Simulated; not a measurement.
One start relaxed at several levels (unnamed code in def2-TZVP; correlated levels with the program's default frozen cores; the program runs unrestricted): [water]+, multiplicity 2.

```xyz
3

O      0.0027     0.3627     0.0181
H     -0.7602    -0.1614    -0.0007
H      0.7575    -0.2013    -0.0174
```
Charge +1, spin multiplicity 2.

CCSD(T) started from a stationary point reached with PBE0/def2-TZVP. Bonds are judged by distance (1.2 times the sum of covalent radii, 1.32 for bridging hydrogen, 1.5 where pieces are held stiffly; atoms across a flat four-ring of two O, N, S or halogen bridges, and doubly bridged s-block atoms, are not joined).

The multiplicity alone is fixed; the levels may sit in different spatial states.

```csv
level,first stationary point,lowering from it (kcal/mol),final structure,point group,O–H bonds (Å),lowest mode (cm⁻¹),"rough cost (core-s, shared machine)"
PBE,minimum,0.0,same bonds,C2v,1.017,1410,6
r2SCAN,minimum,0.0,same bonds,C2v,1.006,1438,9
B3LYP (VWN5),minimum,0.0,same bonds,C2v,1.008,1428,8
PBE0,minimum,0.0,same bonds,C2v,1.004,1440,6
CCSD(T),minimum,0.0,same bonds,C2v,1.006,1456,30 (from a pre-relaxed start)
```

No other multiplicity that converged ends lower.
PBE, r2SCAN, B3LYP (VWN5), PBE0: At the end point <S²> = 0.75.
CCSD(T): At the end point <S²> of the reference = 0.76.
